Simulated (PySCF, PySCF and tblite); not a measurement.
A run on one conformer of C₃H₄O₂, numbered as in [CH2:1]=[CH:2][C:3](=[O:4])[OH:5], from an ensemble study. The sound level was PBE0/pcSseg-1 (IEF-PCM, chloroform) on PBE0-D3(BJ)/def2-SVP geometries.

Input:

```
{"job": {"xc": "PBE0", "basis": "pcSseg-1", "scf": {"max_cycle": 70}, "kind": "nmr", "pop": false}, "charge": 0, "multiplicity": 2}
C     -1.522804     0.438598    -0.230926
C     -0.499024    -0.408419    -0.113287
C      0.892246     0.074763    -0.280384
O      1.215761     1.211394    -0.515860
O      1.781407    -0.918340    -0.137524
H     -1.332120     1.493139    -0.451542
H     -2.557390     0.108646    -0.112809
H     -0.636099    -1.470273     0.105693
H      2.656999    -0.519445    -0.255747
```

Command: OMP_NUM_THREADS=1 python ens_run.py task.json out

Output:

```
RuntimeError: Electron number 38 and spin 1 are not consistent
Note mol.spin = 2S = Nalpha - Nbeta, not 2S+1
```

Q: What is wrong with this calculation?

A: The setting at fault: wrong multiplicity. (The solvent model also differs from the sound level's.) The input was rejected before any iteration.
